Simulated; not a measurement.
The input, for the program:

```yaml
crystal:
  periodic: [false, false, false]
  atoms:
    - {symbol: P, position_ang: [0.000000, -0.114190, -0.054982]}
    - {symbol: H, position_ang: [0.000000, 0.881205, -1.080538]}
    - {symbol: H, position_ang: [0.000000, 2.627831, 2.770135]}
basis:
  gaussian: {orbitals: cc-pVDZ}
total_charge: 1
magnetization: {spin_polarized: false}
correlation: {method: mp2, electrons: outside_noble_gas}
multiplicity: 3
output: {forces: true}
```

```sh
$ dft run in.yaml --threads 1 --pin off --events-out ev --progress --plain --max-ram 2393MiB
```

**Question.** One thing in this input was set wrong on purpose, beside settings that are merely unusual. What is the gravest fault, and what does the program do?

**Answer.** Unknown input key. How the run ends: refused.
```
Error: YAML parse error: error: line 12 column 1: unknown field `multiplicity`, expected one of crystal, accuracy, basis, kpoints, hamiltonian, magnetization, projection, total_charge, correlation, batch, efield, external_charges, scf, relax, neb, saddle, md, ramp, phonons, dielectric, real_time, elastic, magnetic_configurations, gw, evaluate, workflow, output, checkpoint, execution
  --> <input>:12:1
   |
10 | magnetization: {spin_polarized: false}
11 | correlation: {method: mp2, electrons: outside_noble_gas}
12 | multiplicity: 3
   | ^ unknown field `multiplicity`, expected one of crystal, accuracy, basis, kpoints, hamiltonian, magnetization, projection, total_charge, correlation, batch, efield, external_charges, scf, relax, neb, saddle, md, ramp, phonons, dielectric, real_time, elastic, magnetic_configurations, gw, evaluate, workflow, output, checkpoint, execution
13 | output: {forces: true}
   |
```

Run time: the MP2/cc-pVDZ run behind this (3 atoms in its input) lasted 0.03 s of wall time on one thread of Arm Neoverse V2. The host was shared, and the program was a development build.
